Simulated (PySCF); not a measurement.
# P2H4 at 3 levels

Aim: a comparison of 3 runs (PBE0/STO-6G, wB97X-V/STO-6G, CCSD(T)/STO-6G) of P2H4. The job is set up through a Python script.

Program for the calculation: PySCF 2.14.0.

2 further runs of the same task are left out: 2 set aside as unsound or not needed.

## 1. The system as given

P2H4 has 6 atoms, charge 0, and is taken as a singlet. The P1–P2 distance was set to 2.584 Å, away from the relaxed value.

Bond lengths: P1–H3 1.396 Å, P1–H4 1.395 Å, P2–H5 1.396 Å, P2–H6 1.397 Å. Angles: H3–P1–H4 92.1°, H5–P2–H6 92.1°. A long bond or contact: P1–P2 2.584 Å.

## 2. A single-point energy at PBE0/STO-6G (run 1)

calc.py

```python
from pyscf import gto, dft

molecule = gto.M(
    atom='''
P     -0.396467    -0.244493    -1.434987
P      0.283570     0.173040     1.022920
H     -1.751387    -0.005313    -1.195897
H     -0.555087    -1.619163    -1.255557
H      1.639250    -0.062150     0.789640
H      0.440080     1.549300     0.844850
''',
    max_memory=1860,
    verbose=4,
    basis='sto-6g',
    spin=0,
)

mf = dft.RKS(molecule)
mf.xc = 'pbe0'
mf.grids.level = 5
mf.conv_tol = 1e-10
mf.kernel()
if not mf.converged:
    mf = mf.newton().run(mf.mo_coeff, mf.mo_occ)

etot = mf.e_tot
print('E(%s) = %.9f' % ('PBE0', etot))
```

Run with:

```sh
$ OMP_NUM_THREADS=1 python calc.py
```

Standard output:

```text
PySCF version 2.14.0

[... 69 lines left out ...]
converged SCF energy = -682.363414511963
E(PBE0) = -682.363414512
```

Run time: 4.2 s. Hardware: 1 thread of Arm Neoverse V1, shared host; peak memory 0.21 GiB.

## 3. A single-point energy at wB97X-V/STO-6G (run 2)

job.py

```python
from pyscf import gto, dft

mol = gto.Mole()
mol.atom = '''
P     -0.749214    -0.462025    -2.711732
P      0.535870     0.326998     1.933039
H     -3.309642    -0.010040    -2.259918
H     -1.048962    -3.059775    -2.372659
H      3.097734    -0.117446     1.492203
H      0.831631     2.927753     1.596535
'''
mol.charge = 0
mol.max_memory = 1860
mol.unit = 'bohr'
mol.basis = 'sto-6g'
mol.verbose = 3
mol.build()

mf = dft.RKS(mol, xc='wb97x-v')
mf.conv_tol = 1e-10
mf.nlcgrids.level = 1
mf.grids.level = 5
mf.kernel()
if not mf.converged:
    mf = mf.newton().run(mf.mo_coeff, mf.mo_occ)

e_final = mf.e_tot
print('Final energy', e_final)
```

Run with:

```sh
$ OMP_NUM_THREADS=1 python job.py
```

Standard output:

```text
converged SCF energy = -682.516001825499
Final energy -682.5160018254991
```

Run time: 26 s. Hardware: 1 thread of Arm Neoverse V1, shared host; peak memory 0.21 GiB.

## 4. A single-point energy at CCSD(T)/STO-6G (run 3)

calc.py

```python
from pyscf import gto, cc

system = gto.M(
    atom='''
P   -0.396467  -0.244493  -1.434987
P    0.283570   0.173040   1.022920
H   -1.751387  -0.005313  -1.195897
H   -0.555087  -1.619163  -1.255557
H    1.639250  -0.062150   0.789640
H    0.440080   1.549300   0.844850
''',
    charge=0,
    spin=0,
    verbose=3,
    max_memory=1860,
    basis='sto-6g',
)

mf = system.RHF()
mf.conv_tol = 1e-10
mf.kernel()
if not mf.converged:
    mf = mf.newton().run(mf.mo_coeff, mf.mo_occ)

mycc = cc.CCSD(mf, frozen=10)
mycc.kernel()
e_t = mycc.ccsd_t()
e_tot = mycc.e_tot + e_t
print('Final energy', e_tot)
```

Run with:

```sh
$ OMP_NUM_THREADS=1 python calc.py
```

Standard output:

```text
converged SCF energy = -681.352330145652
E(CCSD) = -681.4779849007284  E_corr = -0.1256547550759715
CCSD(T) correction = -0.000484223224489339
Final energy -681.4784691239529
```

Wall time 1.3 s (1 thread of Arm Neoverse V1, shared host); peak memory 0.12 GiB.

## 5. The series

| run | level | nlc grid | integration grid | energy (Eh) | dipole moment (D) of the reference | HOMO energy (eV) | LUMO energy (eV) | wall time |
| --- | --- | --- | --- | --- | --- | --- | --- | --- |
| 1 | PBE0/STO-6G | – | 5 | -682.363415 | 0.00 | -3.71 | 2.66 | 4.2 s |
| 2 | wB97X-V/STO-6G | 1 | 5 | -682.516002 | 0.00 | -5.91 | 4.80 | 26 s |
| 3 | CCSD(T)/STO-6G | – | – | -681.478469 | 0.00 | -6.04 | 6.54 | 1.3 s |

## 6. Summary of results

| quantity | value |
| --- | --- |
| run 3: total energy | -681.47847 Eh |
| run 3: dipole moment (Hartree–Fock density) | 0.00 D |
| run 3: HOMO energy (Hartree–Fock orbitals) | -6.04 eV |
| run 3: LUMO energy (Hartree–Fock orbitals) | 6.54 eV |
| run 3: HOMO–LUMO gap (Hartree–Fock orbitals) | 12.59 eV |
| run 3: correlation energy (10 core orbitals frozen) | -126.1 mEh |
| run 3: (T) correction | -0.48 mEh |
| run 3: T1 diagnostic | 0.010 |

What this shows: Totals of different functionals can't be ranked against each other. In runs 1, 2, 3 the basis is minimal, so the values are rough. All runs together took 31 s, the longest 26 s.
